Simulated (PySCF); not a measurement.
**PH3: NMR shifts at several levels of theory**

Aim: compute the NMR shifts of PH3 (`P`) at several levels, and see how far they spread and what each costs.

Programs: PySCF 2.14.0, with density-fitted response routines of our own. Each step states its level of theory. These are calculated values for one molecule in the gas phase, unless marked as measured. Atoms are numbered from 0 throughout.

## Step 1: The starting structure

4 atoms, charge 0, multiplicity 1; geometry from: GFN2-xTB.

Bonds of the start (Å): P0–H1 1.39, P0–H2 1.39, P0–H3 1.39.

## Step 2: NMR shieldings: WP04/def2-SVPD

Job settings and geometry (Å):

```
{"job": {"kind": "nmr", "xc": "WP04", "basis": "def2-SVPD", "pop": false}, "charge": 0, "multiplicity": 1}
P     -0.001477     0.003466     0.570380
H     -0.558658     1.008622    -0.205648
H      1.158342    -0.016325    -0.189555
H     -0.587973    -0.990990    -0.198030
```

With the program's defaults for keys left out, this is: GIAO WP04/def2-SVPD NMR shielding, non-relativistic, gas phase.

The run is started by

```console
$ OMP_NUM_THREADS=1 python probes_run.py task.json out
```

The driver reads the jobs from task.json and runs them one after another.

What it wrote:

```text
coarse grid: 3488 points
cycle   1  E = -346.6932901913  dE = -1.438e-01  |g| = 1.275e-01  |ddm| = 2.049e+00
cycle   2  E = -346.6961119719  dE = -2.822e-03  |g| = 1.066e-01  |ddm| = 6.798e-01
cycle   3  E = -346.6998978571  dE = -3.786e-03  |g| = 8.561e-03  |ddm| = 2.526e-01
cycle   4  E = -346.6999237061  dE = -2.585e-05  |g| = 3.747e-03  |ddm| = 1.758e-02
cycle   5  E = -346.6999295368  dE = -5.831e-06  |g| = 8.532e-05  |ddm| = 6.518e-03
final grid: 28048 points
cycle   6  E = -346.7473386271  dE = -2.810e-06  |g| = 3.025e-04  |ddm| = 2.248e-02
cycle   7  E = -346.7473386453  dE = -1.824e-08  |g| = 2.166e-04  |ddm| = 1.277e-03
cycle   8  E = -346.7473386626  dE = -1.727e-08  |g| = 3.888e-05  |ddm| = 5.212e-04
cycle   9  E = -346.7473386631  dE = -5.304e-10  |g| = 4.558e-06  |ddm| = 9.305e-05
converged SCF energy = -346.7473386631

GIAO shielding tensors (ppm)
atom      isotropic    diamagn.    paramagn.     s11        s22        s33       span
  0 P      617.177     966.339    -349.162    583.588    633.952    633.991     50.403
  1 H       31.010      33.564      -2.554     26.954     28.278     37.798     10.844
  2 H       31.010      33.558      -2.548     26.954     28.277     37.798     10.844
  3 H       31.008      33.565      -2.557     26.952     28.276     37.796     10.843
```

Run time: 0.76 s. Hardware: 1 thread of Intel Xeon at 2.30GHz, shared host.

The references, computed at this level on geometries of the same kind, shield at (ppm): 1H TMS 32.16, 31P PH3 617.2. Their shielding less the atom's gives the shift. The references are single molecules in the gas phase, so shifts against H2O, NH3, PH3, H3PO4 or CFCl3 are not on the usual liquid scales and can be off by tens of ppm. This molecule is itself the reference for 31P, where its shift is zero by definition. Atoms listed in one row are averaged.

```
     atoms               environment  σ (ppm)  δ (ppm)
H1, H2, H3  hydrogen on a phosphorus    31.01     1.15
        P0  phosphorus bonded to 3 H    617.2      0.0
```

## Step 3: NMR shieldings: B97-2/def2-SVPD

Job settings and geometry (Å):

```
{"job": {"kind": "nmr", "xc": "B97-2", "basis": "def2-SVPD", "pop": false}, "charge": 0, "multiplicity": 1}
P     -0.001477     0.003466     0.570380
H     -0.558658     1.008622    -0.205648
H      1.158342    -0.016325    -0.189555
H     -0.587973    -0.990990    -0.198030
```

Method: GIAO B97-2/def2-SVPD NMR shielding, non-relativistic, gas phase.

What it wrote:

```text
coarse grid: 3488 points
cycle   1  E = -343.0167610427  dE = -1.418e-01  |g| = 7.195e-02  |ddm| = 1.734e+00
cycle   2  E = -343.0179885540  dE = -1.228e-03  |g| = 5.531e-02  |ddm| = 3.840e-01
cycle   3  E = -343.0190292807  dE = -1.041e-03  |g| = 4.652e-03  |ddm| = 1.176e-01
cycle   4  E = -343.0190358192  dE = -6.539e-06  |g| = 1.733e-03  |ddm| = 1.010e-02
final grid: 28048 points
cycle   5  E = -343.0550811216  dE = -3.133e-06  |g| = 1.755e-03  |ddm| = 2.712e-02
cycle   6  E = -343.0550814390  dE = -3.174e-07  |g| = 1.523e-03  |ddm| = 5.538e-03
cycle   7  E = -343.0550823166  dE = -8.776e-07  |g| = 3.581e-05  |ddm| = 2.868e-03
cycle   8  E = -343.0550823171  dE = -4.625e-10  |g| = 1.122e-05  |ddm| = 9.116e-05
converged SCF energy = -343.0550823171

GIAO shielding tensors (ppm)
atom      isotropic    diamagn.    paramagn.     s11        s22        s33       span
  0 P      657.151     961.871    -304.720    609.468    680.974    681.011     71.543
  1 H       30.646      32.711      -2.065     26.343     27.578     38.017     11.674
  2 H       30.646      32.704      -2.059     26.343     27.577     38.017     11.674
  3 H       30.644      32.711      -2.067     26.341     27.576     38.014     11.673
```

Wall time 0.49 s (1 thread of Intel Xeon at 2.30GHz, shared host).

Key values: δ P0 0.0, H1 1.35 ppm (means over like atoms).

## Step 4: NMR shieldings: BHandHLYP/def2-SVPD

Job settings and geometry (Å):

```
{"job": {"kind": "nmr", "xc": "BHandHLYP", "basis": "def2-SVPD", "pop": false}, "charge": 0, "multiplicity": 1}
P     -0.001477     0.003466     0.570380
H     -0.558658     1.008622    -0.205648
H      1.158342    -0.016325    -0.189555
H     -0.587973    -0.990990    -0.198030
```

Level: GIAO BHandHLYP/def2-SVPD NMR shielding, non-relativistic, gas phase.

What it wrote:

```text
coarse grid: 3488 points
cycle   1  E = -343.0010279665  dE = -1.689e-01  |g| = 7.640e-02  |ddm| = 1.698e+00
cycle   2  E = -343.0041230285  dE = -3.095e-03  |g| = 3.109e-02  |ddm| = 2.680e-01
cycle   3  E = -343.0044694904  dE = -3.465e-04  |g| = 8.714e-03  |ddm| = 7.892e-02
cycle   4  E = -343.0045077177  dE = -3.823e-05  |g| = 1.023e-03  |ddm| = 2.336e-02
cycle   5  E = -343.0045082902  dE = -5.724e-07  |g| = 2.260e-04  |ddm| = 2.852e-03
final grid: 28048 points
cycle   6  E = -343.0279258648  dE = -5.659e-07  |g| = 3.884e-04  |ddm| = 5.722e-03
cycle   7  E = -343.0279259047  dE = -3.985e-08  |g| = 1.937e-04  |ddm| = 1.528e-03
cycle   8  E = -343.0279259165  dE = -1.180e-08  |g| = 1.553e-05  |ddm| = 4.861e-04
cycle   9  E = -343.0279259166  dE = -1.637e-10  |g| = 4.966e-06  |ddm| = 6.994e-05
converged SCF energy = -343.0279259166

GIAO shielding tensors (ppm)
atom      isotropic    diamagn.    paramagn.     s11        s22        s33       span
  0 P      657.975     959.357    -301.382    615.150    679.368    679.407     64.256
  1 H       30.699      32.646      -1.946     26.404     27.601     38.093     11.689
  2 H       30.699      32.640      -1.941     26.404     27.600     38.093     11.689
  3 H       30.697      32.646      -1.949     26.402     27.599     38.090     11.688
```

It took 0.49 s on 1 thread of Intel Xeon at 2.30GHz, shared host.

In short: δ P0 0.0, H1 1.39 ppm (means over like atoms).

## Step 5: Shielding tensors: CAM-B3LYP/def2-SVPD

Job settings and geometry (Å):

```
{"job": {"kind": "nmr", "xc": "CAM-B3LYP", "basis": "def2-SVPD", "pop": false}, "charge": 0, "multiplicity": 1}
P     -0.001477     0.003466     0.570380
H     -0.558658     1.008622    -0.205648
H      1.158342    -0.016325    -0.189555
H     -0.587973    -0.990990    -0.198030
```

Method: GIAO CAM-B3LYP/def2-SVPD NMR shielding, non-relativistic, gas phase.

What it wrote:

```text
coarse grid: 3488 points
cycle   1  E = -342.9946504243  dE = -1.735e-01  |g| = 7.468e-02  |ddm| = 1.736e+00
cycle   2  E = -342.9974065069  dE = -2.756e-03  |g| = 3.562e-02  |ddm| = 2.854e-01
cycle   3  E = -342.9978489423  dE = -4.424e-04  |g| = 6.996e-03  |ddm| = 7.938e-02
cycle   4  E = -342.9978775641  dE = -2.862e-05  |g| = 1.541e-03  |ddm| = 2.221e-02
cycle   5  E = -342.9978787507  dE = -1.187e-06  |g| = 2.738e-04  |ddm| = 3.834e-03
final grid: 28048 points
cycle   6  E = -343.0351801001  dE = -1.020e-06  |g| = 3.932e-04  |ddm| = 8.125e-03
cycle   7  E = -343.0351801429  dE = -4.275e-08  |g| = 2.055e-04  |ddm| = 1.705e-03
cycle   8  E = -343.0351801560  dE = -1.314e-08  |g| = 2.052e-05  |ddm| = 5.084e-04
cycle   9  E = -343.0351801563  dE = -2.718e-10  |g| = 5.127e-06  |ddm| = 7.779e-05
converged SCF energy = -343.0351801563

GIAO shielding tensors (ppm)
atom      isotropic    diamagn.    paramagn.     s11        s22        s33       span
  0 P      656.445     958.287    -301.843    609.580    679.857    679.897     70.317
  1 H       30.638      32.641      -2.002     26.347     27.566     38.001     11.654
  2 H       30.638      32.635      -1.997     26.346     27.566     38.001     11.654
  3 H       30.636      32.641      -2.005     26.345     27.564     37.998     11.654
```

Wall time 0.62 s (1 thread of Intel Xeon at 2.30GHz, shared host).

Key values: δ P0 0.0, H1 1.30 ppm (means over like atoms).

## Step 6: Shielding tensors: wB97X-D/def2-SVPD

Job settings and geometry (Å):

```
{"job": {"kind": "nmr", "xc": "wB97X-D", "basis": "def2-SVPD", "pop": false}, "charge": 0, "multiplicity": 1}
P     -0.001477     0.003466     0.570380
H     -0.558658     1.008622    -0.205648
H      1.158342    -0.016325    -0.189555
H     -0.587973    -0.990990    -0.198030
```

With the program's defaults for keys left out, this is: GIAO wB97X-D/def2-SVPD NMR shielding, non-relativistic, gas phase.

What it wrote:

```text
coarse grid: 3488 points
cycle   1  E = -342.9876749515  dE = -1.894e-01  |g| = 9.058e-02  |ddm| = 1.712e+00
cycle   2  E = -342.9918205390  dE = -4.146e-03  |g| = 3.972e-02  |ddm| = 2.715e-01
cycle   3  E = -342.9923735168  dE = -5.530e-04  |g| = 7.283e-03  |ddm| = 8.044e-02
cycle   4  E = -342.9924146372  dE = -4.112e-05  |g| = 2.087e-03  |ddm| = 2.310e-02
cycle   5  E = -342.9924173382  dE = -2.701e-06  |g| = 3.816e-04  |ddm| = 5.191e-03
final grid: 28048 points
cycle   6  E = -343.0310447309  dE = -1.593e-05  |g| = 1.220e-03  |ddm| = 2.899e-02
cycle   7  E = -343.0310454633  dE = -7.324e-07  |g| = 4.860e-04  |ddm| = 3.825e-03
cycle   8  E = -343.0310455595  dE = -9.619e-08  |g| = 1.367e-04  |ddm| = 1.498e-03
cycle   9  E = -343.0310455716  dE = -1.211e-08  |g| = 1.787e-05  |ddm| = 5.527e-04
cycle  10  E = -343.0310455720  dE = -3.841e-10  |g| = 3.892e-06  |ddm| = 1.514e-04
converged SCF energy = -343.0310455720

GIAO shielding tensors (ppm)
atom      isotropic    diamagn.    paramagn.     s11        s22        s33       span
  0 P      658.764     959.451    -300.687    610.419    682.915    682.959     72.540
  1 H       30.640      32.450      -1.810     26.309     27.521     38.089     11.780
  2 H       30.638      32.442      -1.805     26.307     27.519     38.087     11.780
  3 H       30.637      32.450      -1.813     26.306     27.519     38.086     11.780
```

Run time: 0.65 s. Hardware: 1 thread of Intel Xeon at 2.30GHz, shared host.

In short: δ P0 0.0, H1 1.36 ppm (means over like atoms).

## Step 7: NMR shieldings: LC-wPBE/def2-SVPD

Job settings and geometry (Å):

```
{"job": {"kind": "nmr", "xc": "LC-wPBE", "basis": "def2-SVPD", "pop": false}, "charge": 0, "multiplicity": 1}
P     -0.001477     0.003466     0.570380
H     -0.558658     1.008622    -0.205648
H      1.158342    -0.016325    -0.189555
H     -0.587973    -0.990990    -0.198030
```

Level: GIAO LC-wPBE/def2-SVPD NMR shielding, non-relativistic, gas phase.

What it wrote:

```text
coarse grid: 3488 points
cycle   1  E = -342.8729706739  dE = -2.060e-01  |g| = 1.050e-01  |ddm| = 1.689e+00
cycle   2  E = -342.8789930521  dE = -6.022e-03  |g| = 3.351e-02  |ddm| = 2.036e-01
cycle   3  E = -342.8794892143  dE = -4.962e-04  |g| = 8.521e-03  |ddm| = 8.157e-02
cycle   4  E = -342.8795577928  dE = -6.858e-05  |g| = 2.435e-03  |ddm| = 2.652e-02
cycle   5  E = -342.8795620602  dE = -4.267e-06  |g| = 5.181e-04  |ddm| = 6.529e-03
final grid: 28048 points
cycle   6  E = -342.9295400677  dE = -7.568e-06  |g| = 1.349e-03  |ddm| = 4.418e-02
cycle   7  E = -342.9295405643  dE = -4.966e-07  |g| = 4.840e-04  |ddm| = 2.677e-03
cycle   8  E = -342.9295406317  dE = -6.740e-08  |g| = 9.589e-05  |ddm| = 1.478e-03
cycle   9  E = -342.9295406410  dE = -9.323e-09  |g| = 1.821e-05  |ddm| = 3.798e-04
cycle  10  E = -342.9295406413  dE = -3.112e-10  |g| = 3.128e-06  |ddm| = 5.689e-05
converged SCF energy = -342.9295406413

GIAO shielding tensors (ppm)
atom      isotropic    diamagn.    paramagn.     s11        s22        s33       span
  0 P      660.820     958.845    -298.025    611.035    685.692    685.732     74.696
  1 H       30.527      32.477      -1.950     26.135     27.340     38.107     11.972
  2 H       30.527      32.471      -1.944     26.134     27.339     38.106     11.972
  3 H       30.525      32.477      -1.953     26.133     27.338     38.104     11.971
```

Run time: 0.78 s. Hardware: 1 thread of Intel Xeon at 2.30GHz, shared host.

Key values: δ P0 0.0, H1 1.40 ppm (means over like atoms).

(Continued in part 2 of 2.)
